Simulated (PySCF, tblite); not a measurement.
# C5H10: changes of charge, electronic excitations, EPR parameters, part 3 of 4

tblite 0.8.0 and PySCF 2.14.0. Atoms count from 0. The steps go on from the part before.

## 19. Electronic excitations: TDDFT B3LYP/def2-SVPD

The job: settings as JSON, then the geometry in Å.

```
{"job": {"kind": "uv", "xc": "B3LYP", "basis": "def2-SVPD", "nstates": 6, "ntriplets": 0}, "charge": 0, "multiplicity": 1}
C      2.546691    -0.303946     0.229077
C      1.192279    -0.275601    -0.397768
C      0.031366    -0.356724     0.259136
C     -1.326155    -0.316619    -0.369251
C     -2.169781     0.862297     0.107602
H      3.146990    -1.147805    -0.151229
H      3.115486     0.612050    -0.004239
H      2.485420    -0.396688     1.323676
H      1.163045    -0.182711    -1.492341
H      0.054060    -0.444225     1.355086
H     -1.861002    -1.255746    -0.136660
H     -1.221792    -0.286623    -1.466642
H     -3.172778     0.848214    -0.345850
H     -2.298590     0.844693     1.201768
H     -1.691633     1.819323    -0.152406
```

With the program's defaults for keys left out, this is: TDDFT B3LYP/def2-SVPD, vertical, gas phase, core orbitals frozen in the response.

The program printed:

```text
coarse grid: 11632 points
cycle   1  E = -196.3195894491  dE =  1.872e-01  |g| = 4.149e-01  |ddm| = 5.806e+00
cycle   2  E = -196.3031671809  dE =  1.642e-02  |g| = 4.869e-01  |ddm| = 1.390e+00
cycle   3  E = -196.3702185943  dE = -6.705e-02  |g| = 2.945e-02  |ddm| = 6.997e-01
cycle   4  E = -196.3702487061  dE = -3.011e-05  |g| = 2.742e-02  |ddm| = 1.014e-01
cycle   5  E = -196.3704373596  dE = -1.887e-04  |g| = 7.070e-03  |ddm| = 4.486e-02
cycle   6  E = -196.3704499672  dE = -1.261e-05  |g| = 1.199e-03  |ddm| = 1.342e-02
cycle   7  E = -196.3704503112  dE = -3.440e-07  |g| = 2.271e-04  |ddm| = 2.061e-03
final grid: 109760 points
cycle   8  E = -196.4109320660  dE = -4.000e-05  |g| = 5.189e-03  |ddm| = 1.307e-01
cycle   9  E = -196.4109292644  dE =  2.802e-06  |g| = 6.103e-03  |ddm| = 1.783e-02
cycle  10  E = -196.4109395022  dE = -1.024e-05  |g| = 2.715e-04  |ddm| = 8.470e-03
cycle  11  E = -196.4109395073  dE = -5.158e-09  |g| = 2.376e-04  |ddm| = 7.986e-04
cycle  12  E = -196.4109395219  dE = -1.460e-08  |g| = 4.304e-05  |ddm| = 3.567e-04
cycle  13  E = -196.4109395224  dE = -4.462e-10  |g| = 1.102e-05  |ddm| = 9.007e-05
converged SCF energy = -196.4109395224

Static polarisability (au): isotropic 66.252, principal 53.696 58.392 86.669

Singlet excitations
state   eV       nm        f      main configurations
  1   6.5052    190.6   0.04868   H->L+1 0.78, H->L 0.20
  2   6.7942    182.5   0.13524   H->L+2 0.60, H->L 0.30
  3   6.8710    180.4   0.01791   H->L+3 0.95
  4   7.1276    173.9   0.28141   H->L 0.41, H->L+2 0.36, H->L+1 0.11
  5   7.5570    164.1   0.01350   H->L+4 0.93
  6   8.0304    154.4   0.00566   H-1->L 0.77, H->L+5 0.16
```

Run time: 15 s. Hardware: 1 thread of Intel Xeon Platinum 8488C, shared host; peak memory 0.89 GiB.

The orbitals next to the gap, with their largest atomic shares:

```
orbital     eV                       atoms
 HOMO−3  -9.77   C0 21 %, C1 18 %, H7 13 %
 HOMO−2  -9.25  C3 25 %, C4 22 %, H11 10 %
 HOMO−1  -9.09   C2 21 %, C3 19 %, C1 12 %
   HOMO  -6.73    C1 34 %, C2 34 %, C0 8 %
   LUMO   0.26    C1 28 %, C2 26 %, C4 8 %
 LUMO+1   0.74   C0 18 %, C1 13 %, C2 12 %
 LUMO+2   1.00    C0 21 %, C4 12 %, H7 9 %
```

With each of the 6 states as a Gaussian band of 0.4 eV half-width at 1/e, the curve within the window shown has maxima at 177 nm (ε 16,000) L/(mol cm). Beyond the last state computed it falls off for lack of states. The curve at chosen wavelengths:

| nm | ε (L/mol/cm) |
| --- | --- |
| 149 | 145 |
| 151 | 225 |
| 154 | 391 |
| 156 | 581 |
| 159 | 1193 |
| 161 | 2011 |
| 164 | 4169 |
| 166 | 6262 |
| 169 | 9970 |
| 171 | 12343 |
| 173 | 14222 |
| 176 | 15619 |
| 178 | 15538 |
| 181 | 14200 |
| 183 | 12781 |
| 186 | 10323 |
| 188 | 8667 |
| 190 | 7104 |
| 193 | 5045 |
| 195 | 3899 |
| 198 | 2533 |
| 200 | 1843 |
| 203 | 1091 |
| 205 | 745 |
| 208 | 401 |
| 210 | 257 |

Further results of this job:

```
           property  computed
  dipole moment (D)      0.05
polarisability (Å³)      9.82
 HOMO–LUMO gap (eV)      6.99
      −ε(HOMO) (eV)      6.73
```

## 20. EPR parameters (C5H10+ (doublet), C[CH][CH+]CC): UKS B3LYP, pcH-1 on C H

The job: settings as JSON, then the geometry in Å.

```
{"job": {"kind": "epr", "basis": "pcH-1"}, "charge": 1, "multiplicity": 2}
C      2.568030    -0.396675     0.228524
C      1.267177    -0.379989    -0.418055
C      0.046716    -0.120222     0.238856
C     -1.246453    -0.082906    -0.422394
C     -2.318310     0.798417     0.203596
H      3.063817    -1.368131     0.020571
H      3.240127     0.326214    -0.279319
H      2.545570    -0.200612     1.307280
H      1.225738    -0.578534    -1.498488
H      0.077460     0.025160     1.328691
H     -1.573816    -1.156592    -0.312961
H     -1.145774     0.043244    -1.513911
H     -3.285787     0.614969    -0.280615
H     -2.431363     0.604079     1.279941
H     -2.065404     1.860286     0.066959
```

Level: UKS B3LYP, pcH-1 on C H, non-relativistic, mean-field spin-orbit, GIAO.

The program printed:

```text
UKS, coarse grid
  cycle   1  E = -196.20572617  |g| = 2.57e-01
  cycle   2  E = -196.18107509  |g| = 3.33e-01
  cycle   3  E = -196.23816154  |g| = 4.43e-02
  cycle   4  E = -196.23896856  |g| = 2.07e-02
  cycle   5  E = -196.23919707  |g| = 3.92e-03
  cycle   6  E = -196.23920541  |g| = 1.53e-03
  cycle   7  E = -196.23920647  |g| = 6.71e-04
UKS, final grid
  cycle   1  E = -196.23922676  |g| = 9.38e-04
  cycle   2  E = -196.23922618  |g| = 1.42e-03
  cycle   3  E = -196.23922721  |g| = 6.90e-05
  cycle   4  E = -196.23922722  |g| = 3.21e-05
  cycle   5  E = -196.23922722  |g| = 8.77e-06
E = -196.23922722 Eh   <S^2> = 0.7521 (exact 0.7500)
g shifts (ppm)      1          2          3
  rmc          -135       -135       -135
  gc              2         18         21
  oz_so           2        211       1324
  total        -131         94       1211
hyperfine (MHz)  atom isotope    a_iso     a_fc   dipolar eigenvalues
    0   13C     -18.05     -18.05     -5.57     -2.90      8.47
    1   13C      25.66      25.66    -38.24    -35.53     73.77
    2   13C      19.36      19.36    -34.10    -31.31     65.40
    3   13C     -13.73     -13.73     -7.56     -5.01     12.58
    4   13C       6.53       6.53     -2.58     -2.35      4.93
    5    1H     130.10     130.10     -5.58     -2.95      8.53
    6    1H     121.22     121.22     -5.57     -3.60      9.17
    7    1H      -1.22      -1.22     -3.39     -1.77      5.16
    8    1H     -28.83     -28.83    -16.58     -4.71     21.28
    9    1H     -26.59     -26.59    -15.40     -4.25     19.65
   10    1H     233.56     233.56     -7.70     -2.24      9.94
   11    1H      32.00      32.00     -4.62     -1.89      6.52
   12    1H      -2.96      -2.96     -2.35     -1.07      3.43
   13    1H       2.54       2.54     -2.20     -1.90      4.10
   14    1H      24.53      24.53     -2.72      0.06      2.65
```

Run time: 28 s. Hardware: 1 thread of Intel Xeon Platinum 8488C, shared host; peak memory 0.84 GiB.

Principal g values 2.00219, 2.00241, 2.00353; g(iso) = 2.00271, against 2.00232 for a free electron.

Mean a(iso) over the nuclei that a row names, and the largest dipolar term of the row (other rows stand at the frozen geometry):

```
       nuclei  isotope  a(iso) (MHz)  a(iso) (G, at g = 2.0023)  largest dipolar term (MHz)
     H10, H11       1H         132.8                       47.4                         9.9
   H5, H6, H7       1H          83.4                       29.7                         9.2
           H8       1H         -28.8                      -10.3                        21.3
           H9       1H         -26.6                       -9.5                        19.6
           C1      13C          25.7                        9.2                        73.8
           C2      13C          19.4                        6.9                        65.4
           C0      13C         -18.0                       -6.4                         8.5
           C3      13C         -13.7                       -4.9                        12.6
H12, H13, H14       1H           8.0                        2.9                         4.1
           C4      13C           6.5                        2.3                         4.9
```

Mulliken spin populations:

C0 -0.02; C1 0.44; C2 0.40; C3 0.00; C4 0.02; H5 0.05; H6 0.05; H7 0.00; H8 -0.02; H9 -0.02; H10 0.09; H11 0.01; H12 0.00; H13 0.00; H14 0.01

In first order the couplings over 0.8 MHz of 1H give 192 distinct lines over 212.3 G, if the averaged nuclei exchange fast.

## 21. Spectra of the species

The job: settings as JSON, then the geometry in Å.

```
{"job": {"kind": "rx", "dirs": [1], "geom": {"xc": "PBE0", "basis": "def2-SVP", "d3": "d3bj", "grid": 1}, "hess": 1, "level": {"xc": "wB97X", "basis": "ma-def2-TZVP", "d3": "d3bj", "solvents": ["dichloromethane"]}, "spectra": true}, "charge": 0, "multiplicity": 1}
C      2.546691    -0.303946     0.229077
C      1.192279    -0.275601    -0.397768
C      0.031366    -0.356724     0.259136
C     -1.326155    -0.316619    -0.369251
C     -2.169781     0.862297     0.107602
H      3.146990    -1.147805    -0.151229
H      3.115486     0.612050    -0.004239
H      2.485420    -0.396688     1.323676
H      1.163045    -0.182711    -1.492341
H      0.054060    -0.444225     1.355086
H     -1.861002    -1.255746    -0.136660
H     -1.221792    -0.286623    -1.466642
H     -3.172778     0.848214    -0.345850
H     -2.298590     0.844693     1.201768
H     -1.691633     1.819323    -0.152406
```

The program printed:

```text
uv C/C=C/CC +0: TDDFT B3LYP/def2-SVPD, vertical, gas phase, core orbitals frozen in the response
epr C[CH][CH+]CC +1: UKS B3LYP, pcH-1 on C H, non-relativistic, mean-field spin-orbit, GIAO
```

Run time: 43 s. Hardware: 1 thread of Intel Xeon Platinum 8488C, shared host; peak memory 0.84 GiB.

This step only lists the spectra that were run on the species above.

## 22. Single point (C₅H₁₀): BP86-D3(BJ)/def2-TZVPP

Geometry: PBE0-D3(BJ)/def2-SVP.

Settings changed since step 21:

```diff
@@ -1,2 +1,2 @@
-{"job": {"kind": "rx", "dirs": [1], "geom": {"xc": "PBE0", "basis": "def2-SVP", "d3": "d3bj", "grid": 1}, "hess": 1, "level": {"xc": "wB97X", "basis": "ma-def2-TZVP", "d3": "d3bj", "solvents": ["dichloromethane"]}, "spectra": true}, "charge": 0, "multiplicity": 1}
+{"job": {"kind": "sp", "xc": "BP86", "basis": "def2-TZVPP", "d3": "d3bj", "grid": 2}, "charge": 0, "multiplicity": 1}
 C      2.546691    -0.303946     0.229077
```

The program printed:

```text
coarse grid: 11632 points
cycle   1  E = -196.5321919609  dE =  1.318e-01  |g| = 6.054e-01  |ddm| = 2.696e+00
cycle   2  E = -196.4060939789  dE =  1.261e-01  |g| = 9.094e-01  |ddm| = 1.383e+00
cycle   3  E = -196.6334099934  dE = -2.273e-01  |g| = 6.680e-02  |ddm| = 9.843e-01
cycle   4  E = -196.6332861182  dE =  1.239e-04  |g| = 7.060e-02  |ddm| = 1.023e-01
cycle   5  E = -196.6345727763  dE = -1.287e-03  |g| = 1.573e-02  |ddm| = 5.363e-02
cycle   6  E = -196.6346336393  dE = -6.086e-05  |g| = 3.856e-03  |ddm| = 1.400e-02
cycle   7  E = -196.6346371455  dE = -3.506e-06  |g| = 7.608e-04  |ddm| = 2.648e-03
final grid: 109760 points
cycle   8  E = -196.6190943055  dE = -1.243e-04  |g| = 5.735e-03  |ddm| = 1.431e-01
cycle   9  E = -196.6190845760  dE =  9.730e-06  |g| = 8.152e-03  |ddm| = 1.047e-02
cycle  10  E = -196.6191018452  dE = -1.727e-05  |g| = 6.402e-04  |ddm| = 6.191e-03
cycle  11  E = -196.6191018120  dE =  3.316e-08  |g| = 6.502e-04  |ddm| = 8.918e-04
cycle  12  E = -196.6191019594  dE = -1.474e-07  |g| = 1.008e-04  |ddm| = 4.693e-04
cycle  13  E = -196.6191019617  dE = -2.320e-09  |g| = 3.392e-05  |ddm| = 9.581e-05
converged SCF energy = -196.6191019617
```

Wall time 29 s (1 thread of Intel Xeon Platinum 8488C, shared host); peak memory 0.78 GiB.

## 23. Single point (C₅H₁₀+ (doublet)): BP86-D3(BJ)/def2-TZVPP

Geometry: PBE0-D3(BJ)/def2-SVP, that of another charge or spin state.

Settings changed since step 22:

```diff
@@ -1,2 +1,2 @@
-{"job": {"kind": "sp", "xc": "BP86", "basis": "def2-TZVPP", "d3": "d3bj", "grid": 2}, "charge": 0, "multiplicity": 1}
+{"job": {"kind": "sp", "xc": "BP86", "basis": "def2-TZVPP", "d3": "d3bj", "grid": 2}, "charge": 1, "multiplicity": 2}
 C      2.546691    -0.303946     0.229077
```

The program printed:

```text
final grid: 109760 points
cycle   1  E = -195.8938387212  dE =  3.440e-01  |g| = 7.283e-01  |ddm| = 8.526e-01
cycle   2  E = -194.2517696864  dE =  1.642e+00  |g| = 1.630e+00  |ddm| = 7.734e+00
cycle   3  E = -196.2663429111  dE = -2.015e+00  |g| = 1.842e-01  |ddm| = 7.663e+00
cycle   4  E = -196.2853583637  dE = -1.902e-02  |g| = 8.438e-02  |ddm| = 2.090e-01
cycle   5  E = -196.2882083185  dE = -2.850e-03  |g| = 4.691e-02  |ddm| = 7.714e-02
cycle   6  E = -196.2894640696  dE = -1.256e-03  |g| = 1.546e-02  |ddm| = 3.911e-02
cycle   7  E = -196.2895733035  dE = -1.092e-04  |g| = 5.849e-03  |ddm| = 1.361e-02
cycle   8  E = -196.2895920853  dE = -1.878e-05  |g| = 1.842e-03  |ddm| = 5.821e-03
cycle   9  E = -196.2895941223  dE = -2.037e-06  |g| = 4.729e-04  |ddm| = 1.734e-03
cycle  10  E = -196.2895941554  dE = -3.308e-08  |g| = 3.744e-04  |ddm| = 6.433e-04
cycle  11  E = -196.2895942270  dE = -7.163e-08  |g| = 5.837e-05  |ddm| = 2.556e-04
cycle  12  E = -196.2895942288  dE = -1.740e-09  |g| = 3.293e-05  |ddm| = 7.694e-05
converged SCF energy = -196.2895942288
```

Wall time 39 s (1 thread of Intel Xeon Platinum 8488C, shared host); peak memory 0.8 GiB.

## 24. Single point (C5H10): BP86-D3(BJ)/def2-TZVPP

Geometry: PBE0-D3(BJ)/def2-SVP, that of another charge or spin state.

The job: settings as JSON, then the geometry in Å.

```
{"job": {"kind": "sp", "xc": "BP86", "basis": "def2-TZVPP", "d3": "d3bj", "grid": 2}, "charge": 0, "multiplicity": 1}
C      2.568030    -0.396675     0.228524
C      1.267177    -0.379989    -0.418055
C      0.046716    -0.120222     0.238856
C     -1.246453    -0.082906    -0.422394
C     -2.318310     0.798417     0.203596
H      3.063817    -1.368131     0.020571
H      3.240127     0.326214    -0.279319
H      2.545570    -0.200612     1.307280
H      1.225738    -0.578534    -1.498488
H      0.077460     0.025160     1.328691
H     -1.573816    -1.156592    -0.312961
H     -1.145774     0.043244    -1.513911
H     -3.285787     0.614969    -0.280615
H     -2.431363     0.604079     1.279941
H     -2.065404     1.860286     0.066959
```

The program printed:

```text
coarse grid: 11632 points
cycle   1  E = -196.5221859636  dE =  1.361e-01  |g| = 6.008e-01  |ddm| = 2.696e+00
cycle   2  E = -196.3955503791  dE =  1.266e-01  |g| = 9.075e-01  |ddm| = 1.347e+00
cycle   3  E = -196.6225797891  dE = -2.270e-01  |g| = 5.536e-02  |ddm| = 9.430e-01
cycle   4  E = -196.6222371054  dE =  3.427e-04  |g| = 6.548e-02  |ddm| = 9.618e-02
cycle   5  E = -196.6233353306  dE = -1.098e-03  |g| = 1.988e-02  |ddm| = 5.547e-02
cycle   6  E = -196.6234365304  dE = -1.012e-04  |g| = 4.072e-03  |ddm| = 1.667e-02
cycle   7  E = -196.6234401114  dE = -3.581e-06  |g| = 8.130e-04  |ddm| = 2.880e-03
final grid: 109760 points
cycle   8  E = -196.6064100760  dE = -1.183e-04  |g| = 5.553e-03  |ddm| = 1.470e-01
cycle   9  E = -196.6063988610  dE =  1.121e-05  |g| = 8.355e-03  |ddm| = 1.016e-02
cycle  10  E = -196.6064162922  dE = -1.743e-05  |g| = 1.922e-03  |ddm| = 6.459e-03
cycle  11  E = -196.6064171599  dE = -8.677e-07  |g| = 7.010e-04  |ddm| = 1.745e-03
cycle  12  E = -196.6064172673  dE = -1.074e-07  |g| = 8.963e-05  |ddm| = 5.440e-04
cycle  13  E = -196.6064172691  dE = -1.810e-09  |g| = 3.446e-05  |ddm| = 1.152e-04
converged SCF energy = -196.6064172691
```

Wall time 27 s (1 thread of Intel Xeon Platinum 8488C, shared host); peak memory 0.78 GiB.

## 25. Single point (C5H10+ (doublet), C[CH][CH+]CC): BP86-D3(BJ)/def2-TZVPP

Geometry: PBE0-D3(BJ)/def2-SVP.

Settings changed since step 24:

```diff
@@ -1,2 +1,2 @@
-{"job": {"kind": "sp", "xc": "BP86", "basis": "def2-TZVPP", "d3": "d3bj", "grid": 2}, "charge": 0, "multiplicity": 1}
+{"job": {"kind": "sp", "xc": "BP86", "basis": "def2-TZVPP", "d3": "d3bj", "grid": 2}, "charge": 1, "multiplicity": 2}
 C      2.568030    -0.396675     0.228524
```

The program printed:

```text
final grid: 109760 points
cycle   1  E = -196.0263018387  dE =  2.257e-01  |g| = 6.339e-01  |ddm| = 7.828e-01
cycle   2  E = -195.4500485772  dE =  5.763e-01  |g| = 1.174e+00  |ddm| = 1.889e+00
cycle   3  E = -196.2857071506  dE = -8.357e-01  |g| = 1.354e-01  |ddm| = 1.612e+00
cycle   4  E = -196.2970230277  dE = -1.132e-02  |g| = 6.136e-02  |ddm| = 1.851e-01
cycle   5  E = -196.2984204487  dE = -1.397e-03  |g| = 3.314e-02  |ddm| = 5.631e-02
cycle   6  E = -196.2989511733  dE = -5.307e-04  |g| = 8.937e-03  |ddm| = 2.736e-02
cycle   7  E = -196.2989967993  dE = -4.563e-05  |g| = 4.129e-03  |ddm| = 9.402e-03
cycle   8  E = -196.2990057739  dE = -8.975e-06  |g| = 7.082e-04  |ddm| = 3.328e-03
cycle   9  E = -196.2990059943  dE = -2.205e-07  |g| = 4.589e-04  |ddm| = 1.013e-03
cycle  10  E = -196.2990061202  dE = -1.258e-07  |g| = 1.264e-04  |ddm| = 4.509e-04
cycle  11  E = -196.2990061247  dE = -4.504e-09  |g| = 3.786e-05  |ddm| = 1.452e-04
converged SCF energy = -196.2990061247
```

It took 36 s on 1 thread of Intel Xeon Platinum 8488C, shared host; peak memory 0.79 GiB.

## 26. Changes of charge: BP86-D3(BJ)/def2-TZVPP

This step combines the energies above: geometries from PBE0-D3(BJ)/def2-SVP, zero-point and thermal terms from PBE0-D3(BJ)/def2-SVP.

The job: settings as JSON, then the geometry in Å.

```
{"job": {"kind": "rx", "dirs": [1], "geom": {"xc": "PBE0", "basis": "def2-SVP", "d3": "d3bj", "grid": 1}, "hess": 1, "level": {"xc": "BP86", "basis": "def2-TZVPP", "d3": "d3bj"}}, "charge": 0, "multiplicity": 1}
C      2.546691    -0.303946     0.229077
C      1.192279    -0.275601    -0.397768
C      0.031366    -0.356724     0.259136
C     -1.326155    -0.316619    -0.369251
C     -2.169781     0.862297     0.107602
H      3.146990    -1.147805    -0.151229
H      3.115486     0.612050    -0.004239
H      2.485420    -0.396688     1.323676
H      1.163045    -0.182711    -1.492341
H      0.054060    -0.444225     1.355086
H     -1.861002    -1.255746    -0.136660
H     -1.221792    -0.286623    -1.466642
H     -3.172778     0.848214    -0.345850
H     -2.298590     0.844693     1.201768
H     -1.691633     1.819323    -0.152406
```

Output (the driver's rows laid out field by field):

```text
ionisation and electron attachment, BP86-D3(BJ)/def2-TZVPP // PBE0-D3(BJ)/def2-SVP

row 1
  change                  oxidation
  charge                  1
  multiplicity            2
  vertical_ev             8.9664
  vertical_s2             0.752
  formula                 C5H10
  smiles                  C[CH][CH+]CC
  kept                    yes
  pieces                  1
  point_group             C1
  adiabatic_electronic_ev 8.7103
  adiabatic_ev            8.6187
  free_energy_ev          8.5837
  s2                      0.752
  bonds_moved             1 2 1.336 1.41; 2 3 1.496 1.453; 0 1 1.493 1.453; 3 10 1.105 1.128
  spin_on                 1 C 0.394; 2 C 0.351; 10 H 0.081
  charge_moved            1 C 0.199; 2 C 0.196; 10 H 0.101; 6 H 0.081
  vertical_back_ev        8.3651
  relaxation_parent_ev    0.3452
  relaxation_ion_ev       0.2561
  reorganisation_ev       0.6013
```

Wall time 2.2 min (1 thread of Intel Xeon Platinum 8488C, shared host); peak memory 0.79 GiB.

Energy taken up on oxidation, or given off on reduction (eV; adiabatic with zero-point energy):

```
                    change       product  vertical  adiabatic  free energy  reorganisation  ⟨S²⟩
oxidation (multiplicity 2)  C[CH][CH+]CC      8.97       8.62         8.58            0.60  0.75
```

On oxidation to multiplicity 2 charge changes most on C1 (+0.20 e), C2 (+0.20 e), H10 (+0.10 e); the spin sits on C1 (0.39), C2 (0.35), H10 (0.08); the bond C1–C2 goes from 1.336 to 1.410 Å.

## 27. Single point (C5H10): B97-2/def2-TZVPP

Geometry: PBE0-D3(BJ)/def2-SVP.

Settings changed since step 26:

```diff
@@ -1,2 +1,2 @@
-{"job": {"kind": "rx", "dirs": [1], "geom": {"xc": "PBE0", "basis": "def2-SVP", "d3": "d3bj", "grid": 1}, "hess": 1, "level": {"xc": "BP86", "basis": "def2-TZVPP", "d3": "d3bj"}}, "charge": 0, "multiplicity": 1}
+{"job": {"kind": "sp", "xc": "B97-2", "basis": "def2-TZVPP", "grid": 2}, "charge": 0, "multiplicity": 1}
 C      2.546691    -0.303946     0.229077
```

The program printed:

```text
coarse grid: 11632 points
cycle   1  E = -196.5087847530  dE =  2.139e-01  |g| = 4.117e-01  |ddm| = 2.651e+00
cycle   2  E = -196.4992647853  dE =  9.520e-03  |g| = 4.607e-01  |ddm| = 7.730e-01
cycle   3  E = -196.5563658991  dE = -5.710e-02  |g| = 2.928e-02  |ddm| = 4.475e-01
cycle   4  E = -196.5563846526  dE = -1.875e-05  |g| = 2.781e-02  |ddm| = 4.132e-02
cycle   5  E = -196.5565742726  dE = -1.896e-04  |g| = 6.910e-03  |ddm| = 2.124e-02
cycle   6  E = -196.5565859456  dE = -1.167e-05  |g| = 1.165e-03  |ddm| = 5.570e-03
cycle   7  E = -196.5565862460  dE = -3.004e-07  |g| = 3.194e-04  |ddm| = 9.849e-04
final grid: 109760 points
cycle   8  E = -196.5405475685  dE = -1.029e-04  |g| = 1.700e-03  |ddm| = 1.068e-01
cycle   9  E = -196.5405478770  dE = -3.084e-07  |g| = 1.211e-03  |ddm| = 5.236e-03
cycle  10  E = -196.5405482069  dE = -3.299e-07  |g| = 3.630e-04  |ddm| = 1.069e-03
cycle  11  E = -196.5405482383  dE = -3.143e-08  |g| = 6.223e-05  |ddm| = 3.220e-04
cycle  12  E = -196.5405482391  dE = -7.741e-10  |g| = 2.985e-05  |ddm| = 6.412e-05
converged SCF energy = -196.5405482391
```

It took 15 s on 1 thread of Intel Xeon Platinum 8488C, shared host; peak memory 1 GiB.

## 28. Single point (C₅H₁₀+ (doublet)): B97-2/def2-TZVPP

Geometry: PBE0-D3(BJ)/def2-SVP, that of another charge or spin state.

Settings changed since step 27:

```diff
@@ -1,2 +1,2 @@
-{"job": {"kind": "sp", "xc": "B97-2", "basis": "def2-TZVPP", "grid": 2}, "charge": 0, "multiplicity": 1}
+{"job": {"kind": "sp", "xc": "B97-2", "basis": "def2-TZVPP", "grid": 2}, "charge": 1, "multiplicity": 2}
 C      2.546691    -0.303946     0.229077
```

The program printed:

```text
final grid: 109760 points
cycle   1  E = -196.1250838425  dE =  3.853e-02  |g| = 3.924e-01  |ddm| = 6.069e-01
cycle   2  E = -196.0592983714  dE =  6.579e-02  |g| = 5.187e-01  |ddm| = 6.310e-01
cycle   3  E = -196.2131018024  dE = -1.538e-01  |g| = 3.357e-02  |ddm| = 3.791e-01
cycle   4  E = -196.2135326469  dE = -4.308e-04  |g| = 2.255e-02  |ddm| = 3.319e-02
cycle   5  E = -196.2138005615  dE = -2.679e-04  |g| = 3.759e-03  |ddm| = 1.711e-02
cycle   6  E = -196.2138124992  dE = -1.194e-05  |g| = 2.329e-03  |ddm| = 5.160e-03
cycle   7  E = -196.2138166396  dE = -4.140e-06  |g| = 7.583e-04  |ddm| = 2.607e-03
cycle   8  E = -196.2138171556  dE = -5.160e-07  |g| = 1.991e-04  |ddm| = 1.152e-03
cycle   9  E = -196.2138171893  dE = -3.372e-08  |g| = 1.003e-04  |ddm| = 3.419e-04
cycle  10  E = -196.2138171955  dE = -6.168e-09  |g| = 3.335e-05  |ddm| = 1.027e-04
converged SCF energy = -196.2138171955
```

Run time: 28 s. Hardware: 1 thread of Intel Xeon Platinum 8488C, shared host; peak memory 1.2 GiB.

(Continued in part 4 of 4.)
